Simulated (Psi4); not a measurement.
**C3H8S (2-propanethiol) at HF/3-21G**

Aim: the energy change on altering one bond length of C3H8S (2-propanethiol) at HF/3-21G, from 2 runs. 

The results are computed with Psi4 1.11.

1 further run of the same task is left out (set aside as unsound or not needed).

## (1) The molecule

C3H8S has 12 atoms, charge 0, and is taken as a singlet. As SMILES, `CC(C)S`. Geometry: relaxed at PBE0-D4/def2-TZVP. This is one conformer, not always the lowest.

Bond lengths: C1–C2 1.518 Å, C2–C3 1.518 Å, C2–S4 1.822 Å, C1–H5 1.090 Å, C1–H6 1.094 Å, C1–H7 1.094 Å, C2–H8 1.095 Å, C3–H9 1.095 Å, C3–H10 1.094 Å, C3–H11 1.090 Å, S4–H12 1.344 Å. Some angles: C1–C2–C3 112.3°, C1–C2–S4 111.9°, C3–C2–S4 111.9°, C1–C2–H8 109.0°, C3–C2–H8 109.0°, S4–C2–H8 102.2°, C2–C1–H5 111.4°, C2–C1–H6 110.6°, C2–C1–H7 110.4°, C2–C3–H9 110.4°.

## (2) The energy at HF/3-21G

The input, c3h8s.xyz:

```xyz
12
C3H8S
C     -0.718200     0.903300    -0.645500
C      0.229200    -0.261600    -0.424100
C      0.999400    -0.139100     0.877800
S     -0.623700    -1.866000    -0.560300
H     -1.246200     0.810700    -1.595000
H     -1.464100     0.948900     0.153100
H     -0.167900     1.849300    -0.642300
H      0.939900    -0.306500    -1.256300
H      1.569200     0.795200     0.898300
H      0.314200    -0.130300     1.730200
H      1.691000    -0.971700     1.009800
H     -1.445700    -1.687500     0.488200
```

The input, c3h8s.py:

```python
import psi4

psi4.set_memory('1600 MB')
psi4.set_num_threads(1)
psi4.core.set_output_file('psi4.out', False)

with open('c3h8s.xyz') as f:
    atoms = ''.join(f.readlines()[2:])
mol = psi4.geometry('0 1\n' + atoms + 'symmetry c1\nno_reorient\nno_com')

psi4.set_options({
    'basis': '3-21G',
    'puream': True,
    'e_convergence': 1e-09,
    'd_convergence': 1e-08,
    'scf_type': 'pk',
})

e_tot, wfn = psi4.energy("hf", return_wfn=True)
psi4.oeprop(wfn, "MAYER_INDICES", "DIPOLE", "QUADRUPOLE")
print(f'total energy {e_tot:.8f} hartree = {e_tot * 27.211386:.5f} eV')
```

The run is started by

```
python c3h8s.py
```

psi4.out:

```text
[...]
  Running in c1 symmetry.
[...]
  Nuclear repulsion =  170.634559775542044
[...]
  Multiplicity = 1
[...]
  Nalpha       = 21
  Nbeta        = 21
[...]
    Number of basis functions: 56
[...]
   @RHF iter   1:  -513.09676231696858   -5.47825e-01   5.63403e-03 ADIIS/DIIS
[...]
   @RHF iter  11:  -513.16774127865563   -6.82121e-13   1.82913e-09 DIIS
[...]
    Orbital Energies [Eh]
    ---------------------
    Doubly Occupied:
       1A    -91.300941     2A    -11.217407     3A    -11.169806
       4A    -11.169424     5A     -8.900370     6A     -6.575584
       7A     -6.573360     8A     -6.570424     9A     -1.112975
      10A     -0.953186    11A     -0.949391    12A     -0.793161
      13A     -0.641754    14A     -0.609827    15A     -0.583340
      16A     -0.548713    17A     -0.529803    18A     -0.500060
      19A     -0.478260    20A     -0.430349    21A     -0.356669
[...]
  @RHF Final Energy:  -513.16774127865563
   => Energetics <=
    Nuclear Repulsion Energy =            170.6345597755420442
    One-Electron Energy =               -1043.6749961712798722
    Two-Electron Energy =                 359.8726951170821735
    Total Energy =                       -513.1677412786557397
[...]
 Multipole Moments:
 ------------------------------------------------------------------------------------
     Multipole            Electronic (a.u.)      Nuclear  (a.u.)        Total (a.u.)
 ------------------------------------------------------------------------------------
 L = 1.  Multiply by 2.5417464519 to convert [e a0] to [Debye]
 Dipole X            :         12.8271315          -12.7110538            0.1160776
 Dipole Y            :         49.0097388          -48.2490544            0.7606844
 Dipole Z            :         18.0198484          -17.6303889            0.3894596
 Magnitude           :                                                    0.8624347
 L = 2.  Multiply by 1.3450342976 to convert [e a0^2] to [Debye ang]
 Quadrupole XX       :       -124.4620858           99.0818288          -25.3802570
 Quadrupole XY       :        -44.8079326           44.7813003           -0.0266323
[...]
```

The script printed:

```text
total energy -513.16774128 hartree = -13964.00549 eV
```

It took 1.4 s on 1 thread of AMD EPYC 9R14 (Zen 4), shared host; peak memory 0.2 GiB.

## (3) The distorted shape, same level

The input, c3h8s.xyz:

```xyz
12
C3H8S
C     -1.073524     0.925748    -0.229430
C     -0.126124    -0.239152    -0.008030
C      0.644076    -0.116652     1.293870
S     -0.979024    -1.843552    -0.144230
H     -1.601524     0.833148    -1.178930
H     -1.819424     0.971348     0.569170
H     -0.523224     1.871748    -0.226230
H      0.939900    -0.306500    -1.256300
H      1.213876     0.817648     1.314370
H     -0.041124    -0.107852     2.146270
H      1.335676    -0.949252     1.425870
H     -1.801024    -1.665052     0.904270
```

The input, c3h8s_ase.py:

```python
import numpy as np
from ase.calculators.psi4 import Psi4
from ase.io import read

a = read('c3h8s.xyz')
calc = Psi4(atoms=a, method='scf', basis='3-21G', memory='1600MB', num_threads=1, charge=0, multiplicity=1, label='psi4-calc')
calc.psi4.set_options({'puream': True, 'e_convergence': 1e-09, 'd_convergence': 1e-08, 'scf_type': 'pk'})
a.calc = calc

print(f'energy: {a.get_potential_energy():.6f} eV')
```

The run is started by

```
python c3h8s_ase.py
```

psi4-calc.dat:

```text
[...]
  Running in c1 symmetry.
[...]
  Nuclear repulsion =  168.486986632925920
[...]
  Multiplicity = 1
[...]
  Nalpha       = 21
  Nbeta        = 21
[...]
    Number of basis functions: 56
[...]
   @RHF iter   1:  -513.00557639029591   -7.51504e-01   5.74342e-03 DIIS/ADIIS
[...]
   @RHF iter  11:  -513.08312213987415   -2.95586e-12   3.46034e-09 DIIS
[...]
    Orbital Energies [Eh]
    ---------------------
    Doubly Occupied:
       1A    -91.306840     2A    -11.265612     3A    -11.176009
       4A    -11.175616     5A     -8.906268     6A     -6.581258
       7A     -6.579202     8A     -6.576165     9A     -1.108197
      10A     -0.958681    11A     -0.954842    12A     -0.754613
      13A     -0.625193    14A     -0.611861    15A     -0.588253
      16A     -0.552826    17A     -0.531486    18A     -0.506371
      19A     -0.436092    20A     -0.403059    21A     -0.361115
[...]
  @RHF Final Energy:  -513.08312213987415
   => Energetics <=
    Nuclear Repulsion Energy =            168.4869866329259196
    One-Electron Energy =               -1039.2211051851268167
    Two-Electron Energy =                 357.6509964123268333
    Total Energy =                       -513.0831221398741491
[...]
 Multipole Moments:
 ------------------------------------------------------------------------------------
     Multipole            Electronic (a.u.)      Nuclear  (a.u.)        Total (a.u.)
 ------------------------------------------------------------------------------------
 L = 1.  Multiply by 2.5417464519 to convert [e a0] to [Debye]
 Dipole X            :         -1.8462690            1.8082686           -0.0380004
 Dipole Y            :         -5.5722645            6.3360958            0.7638313
 Dipole Z            :         -1.7307352            2.2961063            0.5653711
 Magnitude           :                                                    0.9510661
[...]
```

The script printed:

```text
energy: -13961.702899 eV
```

It took 1.5 s on 1 thread of AMD EPYC 9R14 (Zen 4), shared host; peak memory 0.21 GiB.

## (4) Summary of results

Level: HF/3-21G.

```
                                                         quantity          value
                                        first shape: total energy  -513.16774 Eh
                                       first shape: dipole moment         2.19 D
                                         first shape: HOMO energy       -9.71 eV
                                         first shape: LUMO energy        5.22 eV
                                       first shape: HOMO–LUMO gap       14.93 eV
                                    distorted shape: total energy  -513.08312 Eh
                                   distorted shape: dipole moment         2.42 D
                                     distorted shape: HOMO energy       -9.83 eV
                                     distorted shape: LUMO energy        4.03 eV
                                   distorted shape: HOMO–LUMO gap       13.86 eV
energy change with the C2–H8 bond stretched from 1.095 to 1.643 Å       2.303 eV
```

**Reading.** With the C2–H8 bond stretched from 1.095 to 1.643 Å the energy rises by 2.30 eV (53 kcal/mol). The first shape isn't relaxed at this level, so the change isn't measured from a minimum.
